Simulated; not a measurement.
Results of RPBE (plane waves, PAW) for zinc-blende MgTe (metastable phase).

The input as run:

Input:
```yaml
crystal:
  lattice:
    - [0.0, 3.3567419732, 3.3567419732]
    - [3.3567419732, 0.0, 3.3567419732]
    - [3.3567419732, 3.3567419732, 0.0]
  atoms:
    - { symbol: Mg, position: [0.0, 0.0, 0.0] }
    - { symbol: Te, position: [0.25, 0.25, 0.25] }
basis:
  ecutwfc: 520
  ecutrho_ratio: 4
  xc_grid: 2
kpoints:
  mp_grid: { grid: [10, 10, 10] }
hamiltonian:
  xc: rpbe
  dispersion: none
  pseudopotentials: { kind: paw }
scf:
  occupations: { method: fermi_dirac, width: 0.01 }
  convergence: { dr2_threshold: 0.0000000002 }
output:
  forces: true
  stress: true
  eigenvalues: true
```

Question: How many irreducible k-points, plane waves at Γ does the program set up, and what pressure does the run end with?

Answer: 47 irreducible k-points, 2085 plane waves at Γ; P = -1.64 GPa, so the cell is stretched on average and its volume would shrink at this level.

Output (set-up and result lines):

```
Crystal: 2 atoms, lattice volume = 75.646 Å³
Basis set: ecut = 520 eV, 2085 PW (Γ), exchange–correlation on 72×72×72 points (8 copies of the dense FFT grid, shifted against one another)
Bands: 17, of which v1, the nominal top of the filled ones, is band 13 counted from 1 (12 counted from 0)
Symmetry: 24 space group operations
Space group: F-43m (ITA 216), of the structure as read, at distance tolerance 4.2e-5 Å
k-points: 47 of 1000 (time reversal used)
Functional: x = rpbe, c = pbe(β = 0.06672455060314922)
SCF iter   1: F=—  HF=-8917.252730 eV  |F-HF|=—  |Δ(HF+E_count)|=         —  Δρ=1.60e-3  dr2=1.05e-3
SCF iter   2: F=—  HF=-8917.251197 eV  |F-HF|=—  |Δ(HF+E_count)|=   1.53e-3  Δρ=6.49e-4  dr2=2.43e-4
  ...
SCF iter   6: F=—  HF=-8917.251458 eV  |F-HF|=—  |Δ(HF+E_count)|=   2.95e-7  Δρ=2.85e-6  dr2=7.23e-9
SCF iter   7: F=-8917.251458 eV  HF=-8917.251458 eV  |F-HF|=4.26e-10  |Δ(HF+E_count)|=   3.24e-8  Δρ=3.34e-7  dr2=6.43e-11
SCF 1 converged in 7 iterations: F = -8917.251458 eV  dr2 = 6.43e-11
SCF converged after 7 iterations
Free energy (F): -8917.251458 eV
Internal energy: -8917.251458 eV  (E = F + TS)
E sigma→0 (E₀):  -8917.251458 eV
Fermi energy:    4.455218 eV
--- Stress (GPa, compression-positive) ---
       -1.636586       0.000000      -0.000000
        0.000000      -1.636586       0.000000
       -0.000000       0.000000      -1.636586
  P = ⅓ Tr σ = -1.6366 GPa (-16.366 kbar)
```

The cell is one volume of an energy–volume scan, off the minimum.

The PAW data were made under PBE.

It cost very roughly 4 core-seconds of CPU time.

The program is a first-principles code.
